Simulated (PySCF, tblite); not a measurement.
# C₃HN: protonation, NMR shifts, electronic excitations, part 2 of 2

tblite 0.8.0 and PySCF 2.14.0. Atoms count from 0. The steps go on from the part before.

### Step 15. NMR shifts: GIAO PBE0/pcSseg-1

What the job is given:

```
{"job": {"kind": "nmr", "xc": "PBE0", "basis": "pcSseg-1", "pop": false}, "charge": 0, "multiplicity": 1}
C     -1.280619    -0.171402     0.004178
C     -0.078770    -0.009947     0.017637
C      1.285904     0.173160     0.032848
N      2.437540     0.327860     0.045719
H     -2.346887    -0.314908    -0.007369
```

Level: GIAO PBE0/pcSseg-1 NMR shielding, non-relativistic, gas phase.

The program printed:

```text
coarse grid: 4944 points
cycle   1  E = -169.2864624534  dE =  5.510e-01  |g| = 3.776e-01  |ddm| = 2.435e+00
cycle   2  E = -169.1658125259  dE =  1.206e-01  |g| = 8.222e-01  |ddm| = 1.298e+00
cycle   3  E = -169.3205308877  dE = -1.547e-01  |g| = 9.368e-02  |ddm| = 8.351e-01
cycle   4  E = -169.3224688054  dE = -1.938e-03  |g| = 3.224e-02  |ddm| = 8.699e-02
cycle   5  E = -169.3227174998  dE = -2.487e-04  |g| = 1.340e-02  |ddm| = 3.625e-02
cycle   6  E = -169.3227610569  dE = -4.356e-05  |g| = 5.385e-03  |ddm| = 1.150e-02
cycle   7  E = -169.3227677968  dE = -6.740e-06  |g| = 6.352e-04  |ddm| = 3.829e-03
final grid: 49992 points
cycle   8  E = -169.3470502847  dE = -1.003e-05  |g| = 2.829e-03  |ddm| = 4.116e-02
cycle   9  E = -169.3470487033  dE =  1.581e-06  |g| = 3.891e-03  |ddm| = 6.831e-03
cycle  10  E = -169.3470516360  dE = -2.933e-06  |g| = 1.603e-03  |ddm| = 4.141e-03
cycle  11  E = -169.3470522860  dE = -6.500e-07  |g| = 1.512e-04  |ddm| = 1.253e-03
cycle  12  E = -169.3470522892  dE = -3.148e-09  |g| = 1.013e-04  |ddm| = 1.725e-04
cycle  13  E = -169.3470522912  dE = -2.042e-09  |g| = 3.600e-05  |ddm| = 7.974e-05
cycle  14  E = -169.3470522916  dE = -3.398e-10  |g| = 3.948e-06  |ddm| = 2.810e-05
converged SCF energy = -169.3470522916

GIAO shielding tensors (ppm)
atom      isotropic    diamagn.    paramagn.     s11        s22        s33       span
  0 C      108.889     256.585    -147.696     23.565     23.565    279.537    255.972
  1 C      121.720     247.803    -126.082     39.334     39.334    286.493    247.159
  2 C       73.074     261.909    -188.834    -33.687    -33.687    286.598    320.285
  3 N      -42.126     339.771    -381.897   -234.055   -234.055    341.733    575.788
  4 H       29.341      30.738      -1.397     24.077     24.077     39.870     15.794
```

It took 1.9 s on 1 thread of Arm Neoverse V1, shared host.

Shifts follow as δ = σ(reference) − σ, with reference shieldings (ppm) from runs at the same level and on the same kind of geometry: 1H TMS 31.27, 13C TMS 184.4, 15N NH3 265.7. The references are single molecules in the gas phase, so shifts against H2O, NH3, PH3, H3PO4 or CFCl3 are not on the usual liquid scales and can be off by tens of ppm.

| atoms | environment | σ (ppm) | δ (ppm) | δ scaled to CDCl3 |
| --- | --- | --- | --- | --- |
| C2 | nitrile carbon | 73.1 | 111.3 | 107.6 |
| C0 | terminal alkyne carbon | 108.9 | 75.5 | 72.8 |
| C1 | alkyne carbon | 121.7 | 62.7 | 60.4 |
| H4 | hydrogen on a terminal alkyne carbon | 29.34 | 1.93 | 2.04 |
| N3 | nitrile nitrogen | -42.1 | 307.8 | – |

The scaled column applies a straight-line fit of computed shieldings to shifts measured in CDCl3 (root-mean-square error 0.21 ppm for H, 2.0 ppm for C).

### Step 16. Electronic excitations: TDDFT B3LYP/def2-SVPD

What the job is given:

```
{"job": {"kind": "uv", "xc": "B3LYP", "basis": "def2-SVPD", "nstates": 6, "ntriplets": 0}, "charge": 0, "multiplicity": 1}
C     -1.280619    -0.171402     0.004178
C     -0.078770    -0.009947     0.017637
C      1.285904     0.173160     0.032848
N      2.437540     0.327860     0.045719
H     -2.346887    -0.314908    -0.007369
```

With the program's defaults for keys left out, this is: TDDFT B3LYP/def2-SVPD, vertical, gas phase, core orbitals frozen in the response.

The program printed:

```text
coarse grid: 4944 points
cycle   1  E = -169.3846328491  dE =  5.114e-01  |g| = 3.837e-01  |ddm| = 1.759e+01
cycle   2  E = -169.2297184561  dE =  1.549e-01  |g| = 8.953e-01  |ddm| = 3.367e+00
cycle   3  E = -169.4192112698  dE = -1.895e-01  |g| = 1.124e-01  |ddm| = 1.146e+00
cycle   4  E = -169.4221970142  dE = -2.986e-03  |g| = 3.861e-02  |ddm| = 3.378e-01
cycle   5  E = -169.4224792695  dE = -2.823e-04  |g| = 2.536e-02  |ddm| = 9.356e-02
cycle   6  E = -169.4226532242  dE = -1.740e-04  |g| = 4.337e-03  |ddm| = 3.180e-02
cycle   7  E = -169.4226575655  dE = -4.341e-06  |g| = 6.002e-04  |ddm| = 1.023e-02
final grid: 49992 points
cycle   8  E = -169.4548505152  dE = -1.084e-05  |g| = 1.450e-03  |ddm| = 1.616e-01
cycle   9  E = -169.4548495710  dE =  9.442e-07  |g| = 2.463e-03  |ddm| = 8.198e-03
cycle  10  E = -169.4548509236  dE = -1.353e-06  |g| = 8.301e-04  |ddm| = 4.144e-03
cycle  11  E = -169.4548511078  dE = -1.842e-07  |g| = 1.071e-04  |ddm| = 1.803e-03
cycle  12  E = -169.4548511092  dE = -1.473e-09  |g| = 8.143e-05  |ddm| = 2.863e-04
cycle  13  E = -169.4548511104  dE = -1.220e-09  |g| = 3.225e-05  |ddm| = 1.316e-04
cycle  14  E = -169.4548511107  dE = -2.906e-10  |g| = 3.779e-06  |ddm| = 4.189e-05
converged SCF energy = -169.4548511107

Static polarisability (au): isotropic 39.939, principal 24.902 24.902 70.015

Singlet excitations
state   eV       nm        f      main configurations
  1   5.1524    240.6   0.00000   H->L+1 0.48, H-1->L 0.48
  2   5.3286    232.7   0.00000   H-1->L 0.31, H->L+1 0.31, H->L 0.18
  3   5.3286    232.7   0.00000   H->L 0.31, H-1->L+1 0.31, H-1->L 0.18
  4   7.5501    164.2   0.00000   H-3->L+1 0.46, H-4->L 0.46
  5   7.7126    160.8   0.01251   H-2->L 0.97
  6   7.7126    160.8   0.01251   H-2->L+1 0.97
```

Wall time 2.7 s (1 thread of Arm Neoverse V1, shared host).

Frontier orbitals and where they lie:

| orbital | eV | atoms |
| --- | --- | --- |
| HOMO−3 | -11.25 | C2 35 %, N3 28 %, C1 24 % |
| HOMO−2 | -10.74 | N3 82 %, C2 16 % |
| HOMO−1 | -8.79 | C0 31 %, C1 27 %, N3 24 % |
| HOMO | -8.79 | C0 31 %, C1 27 %, N3 24 % |
| LUMO | -1.92 | C0 29 %, N3 24 %, C1 22 % |
| LUMO+1 | -1.92 | C0 29 %, N3 24 %, C1 22 % |
| LUMO+2 | 0.42 | C0 48 %, H4 19 %, C1 17 % |

With each of the 6 states as a Gaussian band of 0.4 eV half-width at 1/e, the curve within the window shown has maxima at 161 nm (ε 1,000) L/(mol cm). Beyond the last state computed it falls off for lack of states. The curve at chosen wavelengths:

nm, ε (L/mol/cm) and a bar:
```
      155        577 #################
      160        998 ##############################
      164        896 ###########################
      169        441 #############
      174        127 ####
      178         34 #
      183          5 
      188          0 
      192          0 
      197          0 
      202          0 
      206          0 
      211          0 
      216          0 
      221          0 
      225          0 
      230          0 
      235          0 
      239          0 
      244          0 
      249          0 
      253          0 
      258          0 
      263          0 
      267          0 
      272          0
```

Further results of this job:

| property | computed |
| --- | --- |
| dipole moment (D) | 3.91 |
| polarisability (Å³) | 5.92 |
| HOMO–LUMO gap (eV) | 6.86 |
| −ε(HOMO) (eV) | 8.79 |

### Step 17. NMR shifts (C3H2N+): GIAO PBE0/pcSseg-1

What the job is given:

```
{"job": {"kind": "nmr", "xc": "PBE0", "basis": "pcSseg-1", "pop": false}, "charge": 1, "multiplicity": 1}
C     -1.623585    -0.187319    -0.040352
C     -0.418073    -0.096434     0.098291
C      0.922736     0.004477     0.252950
N      2.064584     0.089637     0.383713
H     -2.698557    -0.267975    -0.164299
H      3.072201     0.164460     0.500272
```

Level: GIAO PBE0/pcSseg-1 NMR shielding, non-relativistic, gas phase.

The program printed:

```text
coarse grid: 5560 points
cycle   1  E = -169.5945325576  dE =  9.749e-01  |g| = 3.028e-01  |ddm| = 2.561e+00
cycle   2  E = -169.5634880361  dE =  3.104e-02  |g| = 4.506e-01  |ddm| = 5.429e-01
cycle   3  E = -169.6121623616  dE = -4.867e-02  |g| = 1.703e-01  |ddm| = 3.698e-01
cycle   4  E = -169.6192274133  dE = -7.065e-03  |g| = 5.341e-02  |ddm| = 1.244e-01
cycle   5  E = -169.6198318271  dE = -6.044e-04  |g| = 1.545e-02  |ddm| = 3.501e-02
cycle   6  E = -169.6198672171  dE = -3.539e-05  |g| = 8.814e-03  |ddm| = 1.291e-02
cycle   7  E = -169.6198848974  dE = -1.768e-05  |g| = 3.989e-04  |ddm| = 5.177e-03
cycle   8  E = -169.6198849388  dE = -4.143e-08  |g| = 1.184e-04  |ddm| = 5.910e-04
final grid: 55360 points
cycle   9  E = -169.6432660518  dE = -1.275e-05  |g| = 2.899e-03  |ddm| = 4.931e-02
cycle  10  E = -169.6432668037  dE = -7.520e-07  |g| = 2.419e-03  |ddm| = 5.320e-03
cycle  11  E = -169.6432677376  dE = -9.339e-07  |g| = 1.212e-03  |ddm| = 1.998e-03
cycle  12  E = -169.6432680912  dE = -3.536e-07  |g| = 1.348e-04  |ddm| = 7.320e-04
cycle  13  E = -169.6432680936  dE = -2.351e-09  |g| = 9.510e-05  |ddm| = 1.202e-04
cycle  14  E = -169.6432680958  dE = -2.156e-09  |g| = 1.446e-05  |ddm| = 6.167e-05
cycle  15  E = -169.6432680958  dE = -5.485e-11  |g| = 5.465e-06  |ddm| = 1.333e-05
converged SCF energy = -169.6432680958

GIAO shielding tensors (ppm)
atom      isotropic    diamagn.    paramagn.     s11        s22        s33       span
  0 C       73.231     253.268    -180.037    -28.153    -28.152    275.997    304.150
  1 C      131.712     242.919    -111.207     54.611     54.611    285.916    231.305
  2 C       90.492     264.124    -173.632     -5.970     -5.969    283.416    289.385
  3 N      134.694     330.893    -196.199     29.705     29.705    344.672    314.967
  4 H       27.195      28.414      -1.220     22.114     22.114     37.355     15.241
  5 H       25.384      27.643      -2.259     18.482     18.482     39.188     20.706
```

Run time: 2.3 s. Hardware: 1 thread of Arm Neoverse V1, shared host.

Shifts follow as δ = σ(reference) − σ, with reference shieldings (ppm) from runs at the same level and on the same kind of geometry: 1H TMS 31.27, 13C TMS 184.4, 15N NH3 265.7. The references are single molecules in the gas phase, so shifts against H2O, NH3, PH3, H3PO4 or CFCl3 are not on the usual liquid scales and can be off by tens of ppm.

| atoms | environment | σ (ppm) | δ (ppm) |
| --- | --- | --- | --- |
| C0 | terminal alkyne carbon | 73.2 | 111.2 |
| C2 | nitrilium-type carbon | 90.5 | 93.9 |
| C1 | alkyne carbon | 131.7 | 52.7 |
| H5 | hydrogen on a nitrogen bonded to C | 25.38 | 5.88 |
| H4 | hydrogen on a terminal alkyne carbon | 27.19 | 4.07 |
| N3 | nitrogen bonded to C, H | 134.7 | 131.0 |

### Step 18. Electronic excitations (C₃H₂N+): TDDFT B3LYP/def2-SVPD

The job, as its differences from that of step 17:

```diff
@@ -1,2 +1,2 @@
-{"job": {"kind": "nmr", "xc": "PBE0", "basis": "pcSseg-1", "pop": false}, "charge": 1, "multiplicity": 1}
+{"job": {"kind": "uv", "xc": "B3LYP", "basis": "def2-SVPD", "nstates": 6, "ntriplets": 0}, "charge": 1, "multiplicity": 1}
 C     -1.623585    -0.187319    -0.040352
```

With the program's defaults for keys left out, this is: TDDFT B3LYP/def2-SVPD, vertical, gas phase, core orbitals frozen in the response.

The program printed:

```text
coarse grid: 5560 points
cycle   1  E = -169.7003443725  dE =  9.219e-01  |g| = 2.992e-01  |ddm| = 2.522e+01
cycle   2  E = -169.6528884473  dE =  4.746e-02  |g| = 5.012e-01  |ddm| = 3.230e+00
cycle   3  E = -169.7159560903  dE = -6.307e-02  |g| = 1.858e-01  |ddm| = 8.223e-01
cycle   4  E = -169.7245401264  dE = -8.584e-03  |g| = 6.046e-02  |ddm| = 3.480e-01
cycle   5  E = -169.7253128519  dE = -7.727e-04  |g| = 2.115e-02  |ddm| = 1.318e-01
cycle   6  E = -169.7254048638  dE = -9.201e-05  |g| = 7.593e-03  |ddm| = 4.203e-02
cycle   7  E = -169.7254183859  dE = -1.352e-05  |g| = 2.012e-04  |ddm| = 2.665e-02
cycle   8  E = -169.7254183971  dE = -1.115e-08  |g| = 6.473e-05  |ddm| = 7.550e-04
final grid: 55360 points
cycle   9  E = -169.7567096222  dE = -1.463e-05  |g| = 1.674e-03  |ddm| = 1.838e-01
cycle  10  E = -169.7567099037  dE = -2.815e-07  |g| = 1.443e-03  |ddm| = 1.595e-02
cycle  11  E = -169.7567102900  dE = -3.863e-07  |g| = 6.601e-04  |ddm| = 7.916e-03
cycle  12  E = -169.7567103878  dE = -9.777e-08  |g| = 1.072e-04  |ddm| = 1.012e-03
cycle  13  E = -169.7567103896  dE = -1.860e-09  |g| = 6.610e-05  |ddm| = 3.032e-04
cycle  14  E = -169.7567103908  dE = -1.172e-09  |g| = 2.540e-05  |ddm| = 1.088e-04
cycle  15  E = -169.7567103910  dE = -1.554e-10  |g| = 6.311e-06  |ddm| = 4.562e-05
converged SCF energy = -169.7567103910

Static polarisability (au): isotropic 37.053, principal 20.494 20.495 70.171

Singlet excitations
state   eV       nm        f      main configurations
  1   4.6916    264.3   0.00000   H->L 0.44, H-1->L+1 0.44
  2   4.8601    255.1   0.00000   H-1->L 0.46, H->L+1 0.46
  3   4.8601    255.1   0.00000   H-1->L+1 0.46, H->L 0.46
  4   8.0730    153.6   0.00000   H-2->L 0.48, H-3->L+1 0.48
  5   8.2754    149.8   1.33098   H->L+1 0.40, H-1->L 0.40
  6   8.3213    149.0   0.00000   H-3->L 0.49, H-2->L+1 0.49
```

It took 3.2 s on 1 thread of Arm Neoverse V1, shared host.

Frontier orbitals and where they lie:

| orbital | eV | atoms |
| --- | --- | --- |
| HOMO−3 | -18.54 | N3 46 %, C2 37 %, C1 11 % |
| HOMO−2 | -18.54 | N3 46 %, C2 37 %, C1 11 % |
| HOMO−1 | -14.98 | C1 39 %, C0 36 %, N3 13 % |
| HOMO | -14.98 | C1 39 %, C0 36 %, N3 13 % |
| LUMO | -8.58 | C0 28 %, C2 26 %, N3 25 % |
| LUMO+1 | -8.58 | C0 28 %, C2 26 %, N3 25 % |
| LUMO+2 | -4.46 | H5 48 %, N3 27 %, C2 20 % |

With each of the 6 states as a Gaussian band of 0.4 eV half-width at 1/e, the curve within the window shown has maxima at 150 nm (ε 54,000) L/(mol cm). Beyond the last state computed it falls off for lack of states. The curve at chosen wavelengths:

(nm, ε (L/mol/cm)): (144, 25513), (150, 53891), (157, 23030), (163, 3535), (169, 240), (176, 5), (182, 0), (189, 0), (195, 0), (201, 0), (208, 0), (214, 0), (220, 0), (227, 0), (233, 0), (239, 0), (246, 0), (252, 0), (258, 0), (265, 0), (271, 0), (278, 0), (284, 0), (290, 0), (297, 0), (303, 0)

Ground-state properties from the same run:

| property | computed |
| --- | --- |
| polarisability (Å³) | 5.49 |
| HOMO–LUMO gap (eV) | 6.40 |
| −ε(HOMO) (eV) | 14.98 |

### Step 19. Spectra of the species

What the job is given:

```
{"job": {"kind": "pa", "geom": {"xc": "PBE0", "basis": "def2-SVP", "d3": "d3bj", "grid": 1}, "hess": 1, "level": {"xc": "wB97X", "basis": "def2-TZVP", "d3": "d3bj", "solvents": ["ethanol"]}, "spectra": true}, "charge": 0, "multiplicity": 1}
C     -1.280619    -0.171402     0.004178
C     -0.078770    -0.009947     0.017637
C      1.285904     0.173160     0.032848
N      2.437540     0.327860     0.045719
H     -2.346887    -0.314908    -0.007369
```

The program printed:

```text
nmr C#CC#N +0: GIAO PBE0/pcSseg-1 NMR shielding, non-relativistic, gas phase
uv C#CC#N +0: TDDFT B3LYP/def2-SVPD, vertical, gas phase, core orbitals frozen in the response
nmr C#CC#[NH+] +1: GIAO PBE0/pcSseg-1 NMR shielding, non-relativistic, gas phase
uv C#CC#[NH+] +1: TDDFT B3LYP/def2-SVPD, vertical, gas phase, core orbitals frozen in the response
```

It took 10 s on 1 thread of Arm Neoverse V1, shared host.

This step only lists the spectra that were run on the species above.

### Step 20. What came out

The summary covers parts 1 to 2.

| quantity | value |
| --- | --- |
| strongest single infrared mode (GFN2-xTB) | 2368 cm⁻¹, 128 km/mol |
| zero-point energy (GFN2-xTB) | 16.6 kcal/mol |
| point group | Cinfv |
| rotational constants (main isotopes) | 4.53, 4.53 GHz |
| proton affinity (−ΔH), N3 (wB97X-D3(BJ)/def2-TZVP) | 760.2 kJ/mol |
| 13C shifts against TMS (PBE0/pcSseg-1) | 111.3, 75.5, 62.7 ppm |
| 1H shifts against TMS (PBE0/pcSseg-1) | 1.93 ppm |
| 15N shifts against NH3 (PBE0/pcSseg-1) | 307.8 ppm |
| lowest singlet (B3LYP/def2-SVPD) | 5.15 eV (241 nm), f = 0.000 |
| brightest single state of those computed | state 5, 7.71 eV, f = 0.013 |

All 10 modes are real, so the xTB geometry is a minimum. The strongest single mode, at 2368 cm⁻¹, moves mainly C2 and N3. Unscaled tight-binding wavenumbers are off by several per cent, some by more. Its intensities can rank the bands wrongly. Relaxing lowered the energy by 0.035 eV in 2 steps; the close pair that moved most is C0–H4, from 1.050 to 1.076 Å (PBE0/def2-SVP). The proton affinity (−ΔH) at N3 is 760.2 kJ/mol at wB97X-D3(BJ)/def2-TZVP; zero-point and thermal terms move it by -24.4 kJ/mol from the electronic value. C2 (nitrile carbon) lies farthest downfield among carbon, at 111.3 ppm; C≡N carbons fall here, among the sp2 signals but without a proton. At PBE0/pcSseg-1: The largest span, 576 ppm, is at N3, where the paramagnetic term is -382 ppm. The first singlet state (HOMO→LUMO+1 0.48, HOMO−1→LUMO 0.48) lies at 5.15 eV and is dark; of the 6 states computed, the strongest absorption comes from states 5 to 6 together at 7.71 eV (the last computed, so partners may be missing).
